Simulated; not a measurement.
The input, for the program:

```yaml
crystal:
  periodic: [false, false, false]
  atoms:
    - {symbol: N, position_ang: [0.000000, 0.000000, 0.000000]}
    - {symbol: C, position_ang: [0.000000, 0.000000, 2.999000]}
basis:
  gaussian: {orbitals: 6-31G}
magnetization: {spin_polarized: true, initial_magnetization: 3}
hamiltonian: {xc: {name: PBE0}}
output: {forces: true, orbitals: {seedname: orbitals}}
```

```sh
$ dft run in.yaml --threads 1 --pin off --events-out ev --progress --plain --max-ram 2393MiB
```

Log:

```
259 factors; integrals over basis functions are off by at most 2.0e-4 eV
mean field evaluation 1: about -2503.6900 eV, gradient 2.4e1 eV
mean field evaluation 2: about -2379.3786 eV, gradient 9.0e1 eV
mean field evaluation 4: about -2509.2432 eV, gradient 1.3e1 eV
mean field evaluation 8: about -2511.6240 eV, gradient 6.0e-1 eV
mean field evaluation 16: about -2511.6259 eV, gradient 6.2e-6 eV
mean field evaluation 32: about -2392.0942 eV, gradient 9.4e1 eV
mean field evaluation 64: about -2511.5455 eV, gradient 4.5e-1 eV
mean field evaluation 96: about -2510.6329 eV, gradient 2.4e-2 eV
mean field evaluation 128: about -2510.8595 eV, gradient 1.0e-5 eV
mean field -2511.62591946 eV, -92.3005500990 hartree, gradient 6.2e-6 eV, S^2 4.671315; 12 other end points of the search recorded, 0 dependent functions left out
the calculation of the forces begins
reference -2511.62593230 eV, -92.3005505710 hartree; 8, 5 occupied and 10, 13 virtual orbitals, 259 factors
Total energy: -2511.62593230 eV, -92.3005505710 hartree
Atom 0 at     0.000000     0.000000     0.000000 Å, force     0.000000    -0.000000     0.255530 eV/Å
Atom 1 at     0.000000     0.000000     2.999000 Å, force    -0.000000     0.000000    -0.255530 eV/Å
Dipole moment:     0.000000     0.000000     0.074899 e Å
```

Forces (eV/Å):
```
N    0.000  0.000  0.256
C    0.000  0.000 -0.256
```

Ran on 1 thread of Arm Neoverse V1, shared host: 2.6 s wall, 0.16 GiB peak host memory.
